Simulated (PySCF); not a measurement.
# BH2F (SMILES BF): CISD/STO-3G

Aim: the energy change on altering one bond length of BH2F at CISD/STO-3G, from 2 runs. Input form: a Python script.

The calculation is run with PySCF 2.14.0.

7 further runs of the same task are left out: 7 set aside as unsound or not needed.

## 1. The molecule

BH2F: 4 atoms, total charge 0, spin state singlet. SMILES: `BF`. Geometry: relaxed at PBE0-D4/def2-TZVP.

Bond lengths: B1–F2 1.317 Å, B1–H3 1.197 Å, B1–H4 1.198 Å. Angles: F2–B1–H3 117.8°, F2–B1–H4 117.8°, H3–B1–H4 124.4°.

## 2. A single-point energy at CISD/STO-3G

File input.py:

```python
from pyscf import gto, ci

molecule = gto.M(
    atom='B -0.027300 -0.004000 -0.030800; F 1.061200 -0.296700 0.649900; H -1.012500 -0.649100 0.186200; H 0.034200 0.889600 -0.825600',
    basis='sto-3g',
    verbose=3,
    max_memory=1860,
    charge=0,
)

hf = molecule.RHF()
hf.conv_tol = 1e-10
hf.kernel()
if not hf.converged:
    hf = hf.newton().run(hf.mo_coeff, hf.mo_occ)

cisd = ci.CISD(hf, frozen=2)
cisd.kernel()
etot = cisd.e_tot
print('Final energy', etot)
```

The run is started by

```console
OMP_NUM_THREADS=1 python input.py
```

Output:

```text
converged SCF energy = -123.601509943378
E(RCISD) = -123.6796445174835  E_corr = -0.07813457410579483
Final energy -123.67964451748348
```

It took 0.83 s on 1 thread of Arm Neoverse V1, shared host; peak memory 0.12 GiB.

## 3. The distorted shape

File job.py:

```python
from pyscf import gto, ci

system = gto.Mole()
system.atom = [
    ('B', (-0.076500, -0.718878, 0.605038)),
    ('F', (1.012000, -1.011578, 1.285738)),
    ('H', (-1.061700, -1.363978, 0.822038)),
    ('H', (0.034200, 0.889600, -0.825600)),
]
system.spin = 0
system.verbose = 3
system.max_memory = 1860
system.basis = 'sto-3g'
system.build()

mf = system.RHF()
mf.conv_tol = 1e-10
mf.kernel()
if not mf.converged:
    mf = mf.newton().run(mf.mo_coeff, mf.mo_occ)

cisd = ci.CISD(mf, frozen=2)
cisd.kernel()
e_tot = cisd.e_tot
print('E = %.10f Eh' % e_tot)
```

The run is started by

```console
OMP_NUM_THREADS=1 python job.py
```

Output:

```text
converged SCF energy = -123.384712529229
E(RCISD) = -123.5207685630279  E_corr = -0.1360560337987256
E = -123.5207685630 Eh
```

Run time: 0.8 s. Hardware: 1 thread of Arm Neoverse V1, shared host; peak memory 0.12 GiB.

## 4. What came out

Level: CISD/STO-3G, 2 core orbitals frozen.

```
                                                         quantity          value
                                        first shape: total energy  -123.67964 Eh
                first shape: dipole moment (Hartree–Fock density)         0.20 D
                 first shape: HOMO energy (Hartree–Fock orbitals)      -10.94 eV
                 first shape: LUMO energy (Hartree–Fock orbitals)        7.50 eV
               first shape: HOMO–LUMO gap (Hartree–Fock orbitals)       18.43 eV
         first shape: correlation energy (2 core orbitals frozen)      -78.1 mEh
                                    distorted shape: total energy  -123.52077 Eh
            distorted shape: dipole moment (Hartree–Fock density)         1.00 D
             distorted shape: HOMO energy (Hartree–Fock orbitals)       -6.96 eV
             distorted shape: LUMO energy (Hartree–Fock orbitals)        6.10 eV
           distorted shape: HOMO–LUMO gap (Hartree–Fock orbitals)       13.06 eV
     distorted shape: correlation energy (2 core orbitals frozen)     -136.1 mEh
energy change with the B1–H4 bond stretched from 1.198 to 2.156 Å       4.323 eV
```

With the B1–H4 bond stretched from 1.198 to 2.156 Å the energy rises by 4.32 eV (100 kcal/mol). The first shape isn't relaxed at this level, so the change isn't measured from a minimum. The minimal basis adds a large error of its own. Mulliken charges (first shape) of the mean-field density run from -0.18 on F2 to +0.33 on B1. Mulliken charges (distorted shape) of the mean-field density run from -0.16 on F2 to +0.36 on B1; they depend strongly on the basis.
